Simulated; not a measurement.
Spin states of [hydrogen chloride]+, started from a rough parent molecule geometry. Each multiplicity (2, 4) was relaxed separately from this start (or a copy with other small noise):

```xyz
2

Cl     0.6526     0.0094    -0.0112
H     -0.6526    -0.0094     0.0112
```

Charge 1. Energies are electronic, without zero-point terms. Only these multiplicities were tried. The multiplicity alone is fixed; the spatial state is the one that the search reached.

Results with PBE0/def2-TZVP (unrestricted):

```json
[
 {"state": "doublet", "ΔE (kcal/mol)": "0.0", "<S²>": "0.75", "point group": "C∞v", "bonding": "same bonds", "Hessian": "minimum"},
 {"state": "quartet", "ΔE (kcal/mol)": "110.9", "<S²>": "3.75", "point group": "C∞v", "bonding": "separated Cl + H (closest contact Cl···H 3.6 Å, total charge +1)", "Hessian": "shallow minimum of a very loose contact (lowest mode 114 cm⁻¹)"}
]
```

- doublet: Bond lengths (Å): Cl1–H2 1.321.
- quartet: Shortest distance (Å): Cl1···H2 3.63.

quartet: Which piece holds the charge and spin is not read from the run.
quartet: Distances between the pieces and their soft modes are only loosely converged.
